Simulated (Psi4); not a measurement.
# wB97X/def2-SVPD run of BH2ClO (SMILES OBCl)

Aim: the vertical singlet–triplet gap of BH2ClO at wB97X/def2-SVPD, from 2 runs. 

The results are computed with Psi4 1.11.

**1. The system as given**

The species is BH2ClO (5 atoms), meant as a singlet with charge 0. As SMILES, `OBCl`. Geometry: relaxed at PBE0-D4/def2-TZVP. This is one conformer, not always the lowest.

Bond lengths: O1–B2 1.340 Å, B2–Cl3 1.766 Å, O1–H4 0.963 Å, B2–H5 1.189 Å. Angles: O1–B2–Cl3 121.0°, O1–B2–H5 119.8°, Cl3–B2–H5 119.2°, B2–O1–H4 113.9°.

**2. A single-point energy at wB97X/def2-SVPD**

Contents of run.py:

```python
import numpy as np
from ase.calculators.psi4 import Psi4
from ase import Atoms

a = Atoms(['O', 'B', 'Cl', 'H', 'H'], positions=[
    [-0.863300, -0.618600, -0.002900],
    [0.379000, -0.137200, 0.137900],
    [0.788600, 1.496000, -0.395300],
    [-1.477700, 0.001200, -0.409700],
    [1.223300, -0.815100, 0.628600],
])
calc = Psi4(atoms=a, method='wb97x', basis='def2-SVPD', memory='1600MB', num_threads=1, charge=0, multiplicity=1, label='psi4-calc')
calc.psi4.set_options({'puream': True, 'e_convergence': 1e-09, 'd_convergence': 1e-08, 'scf_type': 'pk', 'dft_radial_points': 99, 'dft_spherical_points': 590})
a.calc = calc

print(f'energy: {a.get_potential_energy():.6f} eV')
```

Launch:

```bash
$ python run.py
```

psi4-calc.dat:

```text
[...]
  Running in c1 symmetry.
[...]
  Nuclear repulsion =   84.721670096920292
[...]
  Multiplicity = 1
[...]
  Nalpha       = 16
  Nbeta        = 16
[...]
    Number of basis functions: 86
[...]
   @RKS iter   1:  -561.21941669662397   -4.18596e-01   6.40949e-03 DIIS/ADIIS
[...]
   @RKS iter  11:  -561.33477356679987   -6.70752e-12   6.52972e-09 DIIS
[...]
    Orbital Energies [Eh]
    ---------------------
    Doubly Occupied:
       1A   -101.489319     2A    -19.257157     3A     -9.560113
       4A     -7.325705     5A     -7.320413     6A     -7.318986
       7A     -6.932366     8A     -1.179110     9A     -0.970173
      10A     -0.714473    11A     -0.593809    12A     -0.561296
      13A     -0.520992    14A     -0.467503    15A     -0.444467
      16A     -0.430028
[...]
  @RKS Final Energy:  -561.33477356679987
   => Energetics <=
    Nuclear Repulsion Energy =             84.7216700969202918
    One-Electron Energy =                -940.9842107759811825
    Two-Electron Energy =                 325.8915021247524351
    DFT Exchange-Correlation Energy =     -30.9637350124913659
    Empirical Dispersion Energy =           0.0000000000000000
    VV10 Nonlocal Energy =                  0.0000000000000000
    Total Energy =                       -561.3347735667997540
[...]
 Multipole Moments:
 ------------------------------------------------------------------------------------
     Multipole            Electronic (a.u.)      Nuclear  (a.u.)        Total (a.u.)
 ------------------------------------------------------------------------------------
 L = 1.  Multiply by 2.5417464519 to convert [e a0] to [Debye]
 Dipole X            :          0.9392548           -1.3289311           -0.3896763
 Dipole Y            :          2.0561580           -2.0113007            0.0448572
 Dipole Z            :         -0.5586755            0.4375798           -0.1210957
 Magnitude           :                                                    0.4105167
[...]
```

The script printed:

```text
energy: -15274.697212 eV
```

Run time: 12 s. Hardware: 1 thread of Intel Xeon Platinum 8375C at 2.90GHz (Ice Lake), shared host; peak memory 1 GiB.

**3. The triplet: energy and forces at U-wB97X/def2-SVPD**

Contents of calc.py:

```python
import psi4

psi4.set_memory(1600000000)
psi4.set_num_threads(1)
psi4.set_output_file('run.log', False)

m = psi4.geometry("""
0 3
O     -0.863300    -0.618600    -0.002900
B      0.379000    -0.137200     0.137900
Cl     0.788600     1.496000    -0.395300
H     -1.477700     0.001200    -0.409700
H      1.223300    -0.815100     0.628600
symmetry c1
""")

options = {'basis': 'def2-SVPD', 'reference': 'uks', 'puream': True, 'e_convergence': 1e-09, 'd_convergence': 1e-08, 'scf_type': 'pk', 'dft_radial_points': 99, 'dft_spherical_points': 590, 'maxiter': 200}
psi4.set_options(options)

energy_value, wavefunction = psi4.gradient("wb97x", molecule=m, return_wfn=True)
psi4.oeprop(wavefunction, "DIPOLE", "LOWDIN_CHARGES", "MULLIKEN_CHARGES", title="WB97X")
print('gradient / Eh bohr^-1')
print(energy_value.np.round(6))
print(f'energy = {wavefunction.energy():.10f} Eh')
for k, v in sorted(psi4.core.scalar_variables().items()):
    print(f'{k:45s} {v:18.10f}')
```

Launch:

```bash
$ python calc.py
```

run.log:

```text
[...]
  Running in c1 symmetry.
[...]
  Nuclear repulsion =   84.721670096920292
[...]
  Multiplicity = 3
[...]
  Nalpha       = 17
  Nbeta        = 15
[...]
    Number of basis functions: 86
[...]
   @UKS iter   1:  -560.89254643454422   -9.17261e-02   7.44908e-03 DIIS/ADIIS
[...]
   @UKS iter  19:  -561.07239275855522   -1.29603e-11   5.09546e-09 DIIS
[...]
   @S^2 Observed:                2.008703881E+00
[...]
  @UKS Final Energy:  -561.07239275855522
   => Energetics <=
    Nuclear Repulsion Energy =             84.7216700969202918
    One-Electron Energy =                -940.1601636594919000
    Two-Electron Energy =                 325.2924966282905075
    DFT Exchange-Correlation Energy =     -30.9263958242742234
    Empirical Dispersion Energy =           0.0000000000000000
    VV10 Nonlocal Energy =                  0.0000000000000000
    Total Energy =                       -561.0723927585553383
[...]
  -Total Gradient:
     Atom            X                  Y                   Z
    ------   -----------------  -----------------  -----------------
       1        0.056159654964     0.020120841133     0.007013931915
       2        0.005778723078    -0.019820728522     0.009313997952
       3       -0.024471165253    -0.013842301544    -0.001055998302
       4       -0.001172485225     0.008614587455    -0.003698488502
       5       -0.036273674919     0.004856263266    -0.011539805232
[...]
 Multipole Moments:
 ------------------------------------------------------------------------------------
     Multipole            Electronic (a.u.)      Nuclear  (a.u.)        Total (a.u.)
 ------------------------------------------------------------------------------------
 L = 1.  Multiply by 2.5417464519 to convert [e a0] to [Debye]
 Dipole X            :          1.3361856           -1.3289311            0.0072545
 Dipole Y            :          2.7733639           -2.0113007            0.7620631
 Dipole Z            :         -0.7352495            0.4375798           -0.2976697
 Magnitude           :                                                    0.8181688
[...]
  Mulliken Charges: (a.u.)
   Center  Symbol    Alpha    Beta     Spin     Total
       1     O     4.20113  4.09582  0.10531 -0.29695
       2     B     2.94354  2.05700  0.88654 -0.00054
       3    CL     8.93411  8.22454  0.70958 -0.15865
       4     H     0.45777  0.44208  0.01569  0.10015
       5     H     0.46345  0.18056  0.28289  0.35599
   Total alpha = 17.00000, Total beta = 15.00000, Total charge =  0.00000
  Lowdin Charges: (a.u.)
   Center  Symbol    Alpha    Beta     Spin     Total
       1     O     4.19302  3.96780  0.22522 -0.16082
[...]
```

The script printed:

```text
gradient / Eh bohr^-1
[[ 0.05616   0.020121  0.007014]
 [ 0.005779 -0.019821  0.009314]
 [-0.024471 -0.013842 -0.001056]
 [-0.001172  0.008615 -0.003698]
 [-0.036274  0.004856 -0.01154 ]]
energy = -561.0723927586 Eh
CURRENT ENERGY                                   -561.0723927586
CURRENT REFERENCE ENERGY                         -561.0723927586
DD SOLVATION ENERGY                                 0.0000000000
DFT FUNCTIONAL TOTAL ENERGY                      -561.0723927586
DFT TOTAL ENERGY                                 -561.0723927586
DFT VV10 ENERGY                                     0.0000000000
DFT XC ENERGY                                     -30.9263958243
GRID ELECTRONS ALPHA                               17.0000000839
GRID ELECTRONS BETA                                15.0000001299
GRID ELECTRONS TOTAL                               32.0000002138
NUCLEAR REPULSION ENERGY                           84.7216700969
ONE-ELECTRON ENERGY                              -940.1601636595
PCM POLARIZATION ENERGY                             0.0000000000
PE ENERGY                                           0.0000000000
SCF ITERATION ENERGY                             -561.0723927586
SCF ITERATIONS                                     19.0000000000
SCF TOTAL ENERGY                                 -561.0723927586
TWO-ELECTRON ENERGY                               325.2924966283
XC GRID RADIAL POINTS                              99.0000000000
XC GRID SPHERICAL POINTS                          590.0000000000
XC GRID TOTAL POINTS                           281509.0000000000
```

Run time: 32 s. Hardware: 1 thread of Intel Xeon Platinum 8375C at 2.90GHz (Ice Lake), shared host; peak memory 1 GiB.

**4. Summary of results**

At wB97X/def2-SVPD:

```
                                        quantity          value
                           singlet: total energy  -561.33477 Eh
                          singlet: dipole moment         1.04 D
                            singlet: HOMO energy      -11.70 eV
                            singlet: LUMO energy        1.84 eV
                          singlet: HOMO–LUMO gap       13.54 eV
                           triplet: total energy  -561.07239 Eh
                          triplet: dipole moment         2.08 D
     triplet: HOMO energy (highest over α and β)       -5.05 eV
                                   triplet: ⟨S²⟩          2.009
               triplet: largest force on an atom     3.089 eV/Å
vertical energy of the triplet above the singlet       7.140 eV
```

**Reading.** At this shape the triplet lies 7.14 eV (165 kcal/mol) above the singlet. Mulliken charges (triplet) run from -0.30 on O1 to +0.36 on H5; in a basis this large or diffuse they mean little.
